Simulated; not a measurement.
Reaction: H4BPO2 (phosphanylboronic acid, SMILES OB(O)P) → H2BO2 (SMILES O[B]O, doublet) + PH2 (SMILES [PH2], doublet) (the B-P bond breaks)
Each species at its own B3LYP-D3(BJ)/def2-TZVP minimum, one conformer.

Quantity: bond dissociation energy (enthalpy at 298 K, B3LYP-D3(BJ) rigid-rotor harmonic-oscillator terms), in kcal/mol. Radicals and triplets start from unrestricted determinants; spin-orbit coupling is neglected. CBS(X,Y): correlation extrapolated as X^-3, Hartree-Fock from the larger set. A bracket is a step between two methods taken in the basis named. Functionals run without relativity, which enters their misses. Double hybrids freeze cores in their MP2 part. 'core' is core correlation in cc-pwCVTZ (1s frozen past Ne), 'X2C' scalar relativity in cc-pVTZ-DK, both at CCSD(T).

CCSD(T)/CBS(cc-pV(T+d)Z,cc-pV(Q+d)Z) + [CCSDT(Q) - CCSD(T)]/cc-pV(D+d)Z + core + X2C gives 85.7 kcal/mol.

Q: How far off this value is PBE/def2-TZVPD, in which direction, and which of these levels come nearer: r2SCAN/def2-TZVPD, B3LYP/def2-TZVPD, PBE0/def2-TZVPD, wB97M-V/def2-TZVPD, B2PLYP/def2-TZVPD, CCSD(T)/CBS(cc-pV(T+d)Z,cc-pV(Q+d)Z) + core + X2C?

A: PBE gives 80.8 kcal/mol, 4.9 kcal/mol below it. Differences of the others: r2SCAN/def2-TZVPD -7.0; B3LYP/def2-TZVPD -7.5; PBE0/def2-TZVPD -4.4; wB97M-V/def2-TZVPD 1.1; B2PLYP/def2-TZVPD -4.6; CCSD(T)/CBS(cc-pV(T+d)Z,cc-pV(Q+d)Z) + core + X2C 0.1 kcal/mol. Nearer than PBE: PBE0/def2-TZVPD, wB97M-V/def2-TZVPD, B2PLYP/def2-TZVPD, CCSD(T)/CBS(cc-pV(T+d)Z,cc-pV(Q+d)Z) + core + X2C.
